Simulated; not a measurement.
# Relaxing CsPdCl₃

Theory: DFT PBE, scalar-relativistic, plane waves, PAW. Cutoff 420 eV, Γ-centred k mesh, Gaussian smearing, collinear spin, first started from parallel moments.

CsPdCl₃ was placed on the hexagonal perovskite (2H) structure type (P6_3/mmc, No. 194), with Pd in place of Ba, Cs in place of Ni, Cl in place of O, at a guessed volume.

```
Cs Pd Cl
1.0
     7.57159    0.00000    0.00000
    -3.78579    6.55719    0.00000
     0.00000    0.00000    6.46880
Cs Pd Cl
2 2 6
Cartesian
  0.0000 0.0000 3.2344
  0.0000 0.0000 0.0000
  0.0000 4.3715 4.8516
  3.7858 2.1857 1.6172
  0.0000 1.9147 1.6172
  5.9134 0.9573 4.8516
  3.7858 4.6425 4.8516
  -2.1276 5.5998 1.6172
  2.1276 5.5998 1.6172
  1.6582 0.9573 4.8516
```

Cell and atoms relax at zero pressure; the relaxation can't lower the symmetry of the start. After a coarse first stage the cell is made exact in the group found at 0.06 Å.

Formation energies are uncorrected and refer to the elements' standard structures at the same level (Cl₂ as a molecule).

Describe the relaxed structure.

It keeps P6_3/mmc (No. 194), but not the shape of the type it started on. Conventional cell: a = 5.817 Å, c = 12.022 Å. Cs has 6 Cl at 3.45 Å; Pd is coordinated by 6 Cl at 2.91 Å; around Cl lie 4 Cl at 2.88–2.93 Å, 2 Pd at 2.91 Å and 2 Cs at 3.45 Å.

```xyz
10
Lattice="5.8166 0.0000 0.0000 -2.9083 5.0373 0.0000 0.0000 0.0000 12.0221" Properties=species:S:1:pos:R:3 pbc="T T T"
Cs    0.0000    0.0000    6.0110
Cs    0.0000    0.0000    0.0000
Pd    0.0000    3.3582    9.0166
Pd    2.9083    1.6791    3.0055
Cl    0.0000    1.6934    3.0055
Cl    4.3501    0.8467    9.0166
Cl    2.9083    3.3439    9.0166
Cl   -1.4418    4.1906    3.0055
Cl    1.4418    4.1906    3.0055
Cl    1.4665    0.8467    9.0166
```

What are its volume, energy, gap and moment?

The volume per atom is 35.22 Å³, the density is 3.26 g/cm³ and the energy over the elements is -0.36 eV/atom. The gap on the 6×6×4 mesh is 0 eV (a metal). The net moment per atom is 0.00 μB and the largest site moment is 0.00 μB.

The final run used a 6×6×4 mesh on its 10-atom cell and 0.10 eV smearing. For metals, differences of a few meV/atom aren't resolved. Symmetry constrained the relaxation, so the result can be a saddle point. The steps took about 18 core-minutes in all.